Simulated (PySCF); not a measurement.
Gas-phase reaction: 4 CH2Cl + C2H2 (acetylene) = 2 CHCl2 + C4H8 (1-butene)

Method: PySCF energies plus ideal-gas RRHO corrections (1 bar). S°(298 K) at PBE0/def2-TZVP differs from the NASA 1993 table for C4H8 (1-butene) (-15 J/mol/K); whether the harmonic model or the table's entry is off was not settled. † marks an energy on the PBE0/def2-TZVP geometry and frequencies; other levels use their own. 6-31G* has spherical d functions here. Open shells (unrestricted): CH2Cl (multiplicity 2), CHCl2 (multiplicity 2); the rest are closed-shell singlets. CH2Cl, CHCl2: computed as isolated molecules; such fragments, hydroxides, amides, oligomers or adducts are transient or little studied in the gas. The harmonic model lacks anharmonicity and excited electronic states, which grow with temperature; levels with a mode under 35 cm⁻¹ are left out. Internal rotation in C4H8 (1-butene) is treated as a harmonic vibration of one conformer, which makes the entropy rough. Warning, point group unlike the PBE0 one: CH2Cl (HF/6-31G*).

ΔH° and ΔS° at 298 K: HF/6-31G* -373 kJ, -338 J/K; PBE/def2-SVP -556 kJ, -337 J/K; PBE0/def2-QZVP† -516 kJ, -330 J/K; PBE0/def2-SVP† -552 kJ, -330 J/K.

Question: With the heat capacities included, give log10 K (1 bar) at 800, 1000, 1400, 1600, 1800 K from HF/6-31G*, PBE/def2-SVP, PBE0/def2-QZVP†, PBE0/def2-SVP†.

Answer: 
| T (K) | HF/6-31G* | PBE/def2-SVP | PBE0/def2-QZVP† | PBE0/def2-SVP† |
|---|---|---|---|---|
| 800 | 6.3 | 18.3 | 16.1 | 18.4 |
| 1000 | 1.4 | 11.0 | 9.3 | 11.2 |
| 1400 | -4.2 | 2.7 | 1.6 | 2.9 |
| 1600 | -6.0 | 0.2 | -0.8 | 0.4 |
| 1800 | -7.3 | -1.8 | -2.7 | -1.6 |
